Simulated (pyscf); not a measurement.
# Four-centre exchange: `[CH3][In]` [singlet] + `[H][H]` -> `[CH3][In]` [singlet] + `[H][H]`

Gas phase, singlet surface, charge 0. Bonds broken: C2–H6, H3–H7. Bonds formed: C2–H3, H6–H7. Structures and frequencies: ωB97X-D3(BJ)/def2-SVP in PySCF.

Transition state (Å):

```xyz
7

In     1.2738    -2.0084    -0.5505
C      0.4026    -0.0350     0.1015
H     -0.8722     0.9610     0.5678
H      0.0559     0.6466    -0.6679
H      0.3572     0.1737     1.1650
H      0.5198     1.5959     0.5030
H     -0.4353     1.8663     0.7297
```

One imaginary mode, 2291i cm⁻¹; descent along it reached the two sides named.

```csv
bond,change,reactant side (Å),saddle,product side
C2–H6,breaks,1.094,1.684,4.1
H3–H7,breaks,0.758,1.018,2.7
C2–H3,forms,4.1,1.684,1.100
H6–H7,forms,2.7,1.018,0.757
```

Electronic energies relative to the separated reactants (kcal/mol):

```csv
level,barrier,reaction energy,reverse barrier
ωB97X-D3(BJ)/def2-TZVP,117.3,0.0,117.3
PBE/def2-TZVP,103.4,0.0,103.4
r²SCAN/def2-TZVP,109.7,0.0,109.7
B3LYP-D3(BJ)/def2-TZVP,111.4,0.0,111.4
PBE0-D3(BJ)/def2-TZVP,110.2,0.0,110.2
M06-2X/def2-TZVP,117.4,0.0,117.4
ωB97M-D3(BJ)/def2-TZVP,113.3,0.0,113.3
HF/def2-TZVP,141.1,0.0,141.1
```

With ωB97M-D3(BJ)/def2-TZVP energies and thermal terms (ideal gas, 1 atm, RRHO with modes under 100 cm⁻¹ raised to 100, one conformer, R ln 2 for chiral ones without a mode under 150 cm⁻¹), in kcal/mol:

| T (K) | ΔH‡ | ΔG‡ | ΔH | ΔG |
|---|---|---|---|---|
| 298 | 111.5 | 119.4 | 0.0 | 0.0 |
| 600 | 110.9 | 127.8 | 0.0 | 0.0 |
| 900 | 111.0 | 136.2 | 0.0 | 0.0 |
| 1200 | 111.5 | 144.5 | 0.0 | 0.0 |

The same reactants have a lower exit, to InH [singlet] + CH₄ (barrier +25.6 kcal/mol at ωB97M-D3(BJ)/def2-TZVP, against +113.3 kcal/mol here). One saddle was located; it need not be the lowest between these sides. Elements past Kr carry the def2 core potentials, without spin-orbit coupling.
